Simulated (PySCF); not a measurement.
Molecule: `C(C(C)=O)#N`, C₃H₃NO.

Atom-mapped SMILES (the numbers label the heavy atoms): `[CH3:1][C:2](=[O:3])[C:4]#[N:5]` (H(Xn): hydrogen on atom n).

Geometry PBE0-D3(BJ)/def2-SVP throughout; GIAO in PySCF 2.14, gas phase, one conformer, non-relativistic; equivalent atoms averaged; functional PBE0.

For orientation, 6-311+G(2d,p) gives these shifts δ (against TMS, H2O, NH3 at the same level): C2 178.4, C4 117.2, C1 33.4, O3 694.2, N5 295.0, H(C1) 2.37 ppm.

A run gave: C2 117.6, C4 90.5, C1 29.1, O3 636.3, N5 221.6, H(C1) 2.64 ppm (shifts δ (against TMS, H2O, NH3 at the same level)).

Which basis set was used in that run?
A. cc-pVTZ
B. pcSseg-2
C. STO-3G
D. pcSseg-0

Results:

C. C2 tells them apart best: STO-3G gives 117.6, pcSseg-2 gives 185.2, cc-pVTZ gives 178.4, pcSseg-0 gives 194.5 ppm.

Cost: 5 timed runs behind this (inputs of 8 atoms) needed 2.2 to 20 s of wall time each (median 14 s), on one thread of Arm Neoverse V1 (where recorded). Some hosts were shared with other jobs, which can slow a run.
